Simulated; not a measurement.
A run for the program: U-CCSD(T)/cc-pVDZ on NO, 2S+1 = 2, a point of a bond scan (R = 2.290 Å).

Input:
```yaml
crystal:
  periodic: [false, false, false]
  atoms:
    - {symbol: N, position_ang: [-0.00000000, -0.00000000, -0.61062682]}
    - {symbol: O, position_ang: [0.00000000, 0.00000000, 1.67922374]}
basis:
  gaussian:
    orbitals: cc-pVDZ
magnetization: {spin_polarized: true, initial_magnetization: 1}
correlation: {method: ccsd_t, electrons: outside_noble_gas}
scf: {omitted_lower_state_checks: [cluster_reference]}
```

Program output:

```
Functional definition: HF
[...]
these checks for a lower state are left out or cut short: cluster_reference
integrals: 0.00 GiB planned
267 factors; integrals over basis functions are off by at most 3.4e-4 eV
mean field: 0.05 GiB planned
mean field evaluation 1: about -3481.2807 eV, gradient 5.5e1 eV
mean field evaluation 2: about -3481.2816 eV, gradient 5.5e1 eV
mean field evaluation 4: about -3502.2094 eV, gradient 1.8e1 eV
mean field evaluation 8: about -3508.4785 eV, gradient 9.9e-1 eV
mean field evaluation 16: about -3508.8542 eV, gradient 2.3e0 eV
mean field evaluation 32: about -3512.6496 eV, gradient 3.1e-2 eV
mean field evaluation 64: about -3515.1694 eV, gradient 3.2e-4 eV
mean field evaluation 96: about -3515.1679 eV, gradient 5.6e-2 eV
mean field evaluation 128: about -3512.1313 eV, gradient 3.0e0 eV
mean field evaluation 160: about -3508.4968 eV, gradient 2.7e-4 eV
mean field -3515.16937165 eV, -129.1800917409 hartree, gradient 2.9e-6 eV, S^2 2.703190; 13 other end points of the search recorded, 0 dependent functions left out
2 core orbitals not correlated
reference -3515.16937165 eV, -129.1800917409 hartree; 6, 5 occupied and 20, 21 virtual orbitals, 267 factors
second order -4.79652597 eV of doubles, -0.00000000 eV of singles
coupled cluster: 0.06 GiB planned
cycle   1  -5.47042008 eV  change   -6.7e-1 eV  update   4.3e-2
cycle   2  -5.65203621 eV  change   -1.8e-1 eV  update   1.6e-2
cycle   3  -5.67061017 eV  change   -1.9e-2 eV  update   9.4e-3
cycle   4  -5.67321468 eV  change   -2.6e-3 eV  update   6.4e-3
cycle   5  -5.67758370 eV  change   -4.4e-3 eV  update   4.3e-3
cycle   6  -5.68233153 eV  change   -4.7e-3 eV  update   2.8e-3
cycle   7  -5.68435065 eV  change   -2.0e-3 eV  update   1.8e-3
cycle   8  -5.68554549 eV  change   -1.2e-3 eV  update   1.2e-3
cycle   9  -5.68605707 eV  change   -5.1e-4 eV  update   8.8e-4
cycle  10  -5.68651956 eV  change   -4.6e-4 eV  update   6.2e-4
cycle  11  -5.68688819 eV  change   -3.7e-4 eV  update   4.0e-4
cycle  12  -5.68685133 eV  change    3.7e-5 eV  update   2.6e-4
cycle  13  -5.68675820 eV  change    9.3e-5 eV  update   1.8e-4
cycle  14  -5.68672957 eV  change    2.9e-5 eV  update   1.2e-4
cycle  15  -5.68683217 eV  change   -1.0e-4 eV  update   6.1e-5
cycle  16  -5.68687056 eV  change   -3.8e-5 eV  update   3.1e-5
cycle  17  -5.68687101 eV  change   -4.5e-7 eV  update   1.9e-5
cycle  18  -5.68685359 eV  change    1.7e-5 eV  update   1.2e-5
cycle  19  -5.68684784 eV  change    5.7e-6 eV  update   7.7e-6
cycle  20  -5.68684697 eV  change    8.7e-7 eV  update   5.1e-6
coupled cluster: 0.06 GiB planned
perturbative correction -0.06028709 eV, -0.0022155097 hartree
Total energy: -3520.91650571 eV, -129.3912950220 hartree
Checks for a lower state left out: cluster_reference
```

The calculation finished and met its thresholds. Its determinant has ⟨S²⟩ = 2.70, a mixture of spin states.

Cost: around 1.5 core-seconds (rough).
